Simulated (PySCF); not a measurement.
Molecule: 5-methyl-isothiazole (Cc1ccns1, C4H5NS).

Structure with atom numbers: `[CH3:1][c:2]1[cH:3][cH:4][n:5][s:6]1`; H(Xn) means a hydrogen on atom n.

Geometry PBE0-D3(BJ)/def2-SVP throughout; GIAO in PySCF, gas phase, one conformer, non-relativistic; equivalent atoms averaged; basis pcSseg-2.

For orientation, HF gives these absolute shieldings σ: C2 2.7, C4 19.9, C3 66.8, C1 177.1, N5 -95.4, S6 120.4, H(C4) 23.16, H(C3) 24.87, H(C1) 29.04 ppm.

A run gave: C2 0.0, C4 13.2, C3 45.3, C1 166.9, N5 -89.1, S6 11.3, H(C4) 22.48, H(C3) 23.77, H(C1) 28.11 ppm (absolute shieldings σ).

Question: Which functional was used in that run?
A. LDA
B. KT2
C. LC-wPBE
D. B3LYP
E. B97-D

Answer: A. S6 tells them apart best: LDA gives 11.3, B3LYP gives 36.5, KT2 gives 110.6, LC-wPBE gives 60.8, B97-D gives 61.9 ppm.

Cost: 6 timed runs behind this (inputs of 11 atoms) took 20 to 87 s of wall time each (median 48 s), on one thread (processor not recorded). Of these: HF/pcSseg-2 NMR shielding, 20 s; LC-wPBE/pcSseg-2 NMR shielding, 87 s. This isn't a like-for-like benchmark.
